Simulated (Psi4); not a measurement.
**C2H6B− (SMILES [BH3-]C=C): B3LYP/cc-pVDZ**

Aim: the vertical singlet–triplet gap of C2H6B− at B3LYP/cc-pVDZ, from 2 runs. 

Program for the calculation: Psi4 1.11.

### 1 Starting point

C2H6B−: 9 atoms, total charge -1, spin state singlet. SMILES: `[BH3-]C=C`. The shape is that of a GFN2-xTB optimisation.

Bond lengths: B1–C2 1.621 Å, C2–C3 1.325 Å, B1–H4 1.227 Å, B1–H5 1.230 Å, B1–H6 1.227 Å, C2–H7 1.098 Å, C3–H8 1.083 Å, C3–H9 1.094 Å. Some angles: B1–C2–C3 127.4°, B1–C2–H7 117.5°, C3–C2–H7 115.1°, C2–B1–H4 109.9°, C2–B1–H5 110.3°, C2–B1–H6 110.0°, C2–C3–H8 121.3°, C2–C3–H9 124.5°, H4–B1–H5 108.9°, H4–B1–H6 108.8°.

### 2 The energy at B3LYP/cc-pVDZ

File c2h6b.xyz:

```xyz
9
C2H6B
B     -0.629450     0.770260    -0.695580
C      0.561290    -0.121590    -0.051130
C      0.475920    -0.957440     0.973350
H     -1.515350     0.037540    -1.123250
H     -0.196360     1.453510    -1.621580
H     -1.107230     1.511780     0.156690
H      1.558120    -0.038670    -0.502980
H     -0.460650    -1.116340     1.494340
H      1.313720    -1.539040     1.370140
```

File calc.py:

```python
import psi4

psi4.set_memory(1600000000)
psi4.set_num_threads(1)
psi4.set_output_file('psi4.out', False)

with open('c2h6b.xyz') as f:
    atoms = ''.join(f.readlines()[2:])
geom = psi4.geometry('-1 1\n' + atoms + 'symmetry c1\nno_reorient\nno_com')

psi4.set_options({
    'puream': True,
    'e_convergence': 1e-09,
    'd_convergence': 1e-08,
    'scf_type': 'pk',
    'dft_radial_points': 99,
    'dft_spherical_points': 590,
})

e, wfn = psi4.energy('b3lyp/cc-pVDZ', molecule=geom, return_wfn=True)
psi4.oeprop(wfn, 'DIPOLE', 'MULLIKEN_CHARGES', 'WIBERG_LOWDIN_INDICES')
print('E =', round(e, 9))
```

Command:

```
$ python calc.py
```

psi4.out:

```text
[...]
  Running in c1 symmetry.
[...]
  Nuclear repulsion =   62.573911424317970
[...]
  Multiplicity = 1
[...]
  Nalpha       = 12
  Nbeta        = 12
[...]
    Number of basis functions: 72
[...]
   @RKS iter   1:  -104.22238182416342   -3.24881e-01   1.10134e-02 ADIIS/DIIS
[...]
   @RKS iter  11:  -104.66254106800012   -6.99174e-12   4.70550e-09 DIIS
[...]
    Orbital Energies [Eh]
    ---------------------
    Doubly Occupied:
       1A     -9.975797     2A     -9.963706     3A     -6.457679
       4A     -0.550482     5A     -0.369603     6A     -0.273506
       7A     -0.236851     8A     -0.179878     9A     -0.101589
      10A     -0.076126    11A     -0.059404    12A     -0.034281
[...]
  @RKS Final Energy:  -104.66254106800012
   => Energetics <=
    Nuclear Repulsion Energy =             62.5739114243179699
    One-Electron Energy =                -267.8041495733135662
    Two-Electron Energy =                 114.6175143238500027
    DFT Exchange-Correlation Energy =     -14.0498172428545356
    Empirical Dispersion Energy =           0.0000000000000000
    VV10 Nonlocal Energy =                  0.0000000000000000
    Total Energy =                       -104.6625410680001238
[...]
 Multipole Moments:
 ------------------------------------------------------------------------------------
     Multipole            Electronic (a.u.)      Nuclear  (a.u.)        Total (a.u.)
 ------------------------------------------------------------------------------------
 L = 1.  Multiply by 2.5417464519 to convert [e a0] to [Debye]
 Dipole X            :         -4.1578841            5.0422806            0.8843966
 Dipole Y            :          3.4538884           -4.3730152           -0.9191268
 Dipole Z            :         -2.6741989            3.4558933            0.7816944
 Magnitude           :                                                    1.4959938
[...]
  Mulliken Charges: (a.u.)
   Center  Symbol    Alpha    Beta     Spin     Total
       1     B     2.56084  2.56084  0.00000 -0.12169
       2     C     2.95332  2.95332  0.00000  0.09336
       3     C     3.03909  3.03909  0.00000 -0.07818
       4     H     0.60245  0.60245  0.00000 -0.20490
       5     H     0.61427  0.61427  0.00000 -0.22855
       6     H     0.60250  0.60250  0.00000 -0.20501
       7     H     0.55322  0.55322  0.00000 -0.10644
       8     H     0.52995  0.52995  0.00000 -0.05991
       9     H     0.54435  0.54435  0.00000 -0.08870
   Total alpha = 12.00000, Total beta = 12.00000, Total charge = -1.00000
[...]
```

The script printed:

```text
E = -104.662541068
```

Wall time 17 s (1 thread of Intel Xeon Platinum 8488C (Sapphire Rapids), shared host); peak memory 0.81 GiB.

### 3 The triplet: energy and gradient at UB3LYP/cc-pVDZ

File job.inp:

```
memory 1.6 GB

molecule molecule1 {
  -1 3
  B
  C 1 R2
  C 2 R3 1 A3
  H 1 R4 2 A4 3 D4
  H 1 R5 4 A5 2 D5
  H 1 R6 4 A6 5 D6
  H 2 R7 3 A7 1 D7
  H 3 R8 2 A8 7 D8
  H 3 R9 8 A9 2 D9

  R2 = 1.621288
  R3 = 1.32495
  A3 = 127.37671
  R4 = 1.226621
  A4 = 109.90299
  D4 = -61.15809
  R5 = 1.229583
  A5 = 108.88958
  D5 = 120.87627
  R6 = 1.226576
  A6 = 108.78747
  D6 = 118.60259
  R7 = 1.097595
  A7 = 115.11844
  D7 = -179.8455
  R8 = 1.08344
  A8 = 121.33473
  D8 = 179.99551
  R9 = 1.094354
  A9 = 114.17279
  D9 = 179.92921
  symmetry c1
}

set reference uks
set puream true
set e_convergence 1e-09
set d_convergence 1e-08
set scf_type pk
set dft_radial_points 99
set dft_spherical_points 590
set maxiter 200

energy_value, wavefunction = gradient('b3lyp/cc-pVDZ', return_wfn=True)
print_variables()
```

Command:

```
$ psi4 -n 1 job.inp job.out
```

job.out, cut to the lines that bear on the results:

```text
[...]
  Running in c1 symmetry.
[...]
  Nuclear repulsion =   62.573907730658220
[...]
  Multiplicity = 3
[...]
  Nalpha       = 13
  Nbeta        = 11
[...]
    Number of basis functions: 72
[...]
   @UKS iter   1:  -104.01485094044659   -1.17350e-01   1.17413e-02 ADIIS/DIIS
[...]
   @UKS iter  13:  -104.50192401353532   -1.71241e-11   9.20252e-09 DIIS
[...]
   @S^2 Observed:                2.007014080E+00
[...]
  @UKS Final Energy:  -104.50192401353532
   => Energetics <=
    Nuclear Repulsion Energy =             62.5739077306582203
    One-Electron Energy =                -267.6053121600319287
    Two-Electron Energy =                 114.6067476198848851
    DFT Exchange-Correlation Energy =     -14.0772672040464872
    Empirical Dispersion Energy =           0.0000000000000000
    VV10 Nonlocal Energy =                  0.0000000000000000
    Total Energy =                       -104.5019240135353158
[...]
 Multipole Moments:
 ------------------------------------------------------------------------------------
     Multipole            Electronic (a.u.)      Nuclear  (a.u.)        Total (a.u.)
 ------------------------------------------------------------------------------------
 L = 1.  Multiply by 2.5417464519 to convert [e a0] to [Debye]
 Dipole X            :          0.0006117            0.0030159            0.0036276
 Dipole Y            :         -0.2098264           -0.2821912           -0.4920176
 Dipole Z            :          2.0125387           -0.2464661            1.7660726
 Magnitude           :                                                    1.8333321
[...]
  -Total Gradient:
     Atom            X                  Y                   Z
    ------   -----------------  -----------------  -----------------
       1        0.000919371012    -0.015948123813    -0.035629964340
       2        0.000276969851    -0.163380847793     0.132486104495
       3       -0.000200633275     0.153189990474    -0.113046507630
       4       -0.009858971694     0.012443788172     0.007874171490
       5       -0.000121405127    -0.005878908928     0.003967900606
       6        0.009004188117     0.012819970716     0.007593658117
       7       -0.000059388641    -0.005206630357    -0.000815182511
       8       -0.000006487441     0.010964065112     0.002792505309
       9        0.000046405729     0.000995613067    -0.005221174104
[...]
```

Wall time 32 s (1 thread of Intel Xeon Platinum 8488C (Sapphire Rapids), shared host); peak memory 0.82 GiB.

### 4 Outcome

At B3LYP/cc-pVDZ:

| quantity | value |
| --- | --- |
| singlet: total energy | -104.66254 Eh |
| singlet: HOMO energy | -0.93 eV |
| singlet: LUMO energy | 5.86 eV |
| singlet: HOMO–LUMO gap (to an unbound level, set by the basis) | 6.80 eV |
| triplet: total energy | -104.50192 Eh |
| triplet: HOMO energy (highest over α and β) | 3.20 eV |
| triplet: ⟨S²⟩ | 2.007 |
| triplet: largest force on an atom | 10.816 eV/Å |
| vertical energy of the triplet above the singlet | 4.371 eV |

**Reading.** At this shape the triplet lies 4.37 eV (422 kJ/mol) above the singlet. For an anion a state so high probably lies above electron detachment. Mulliken charges (singlet) run from -0.23 on H5 to +0.09 on C2; they depend strongly on the basis. The HOMO (triplet) lies at positive energy, 3.20 eV; only total energies tell whether the electron is bound.
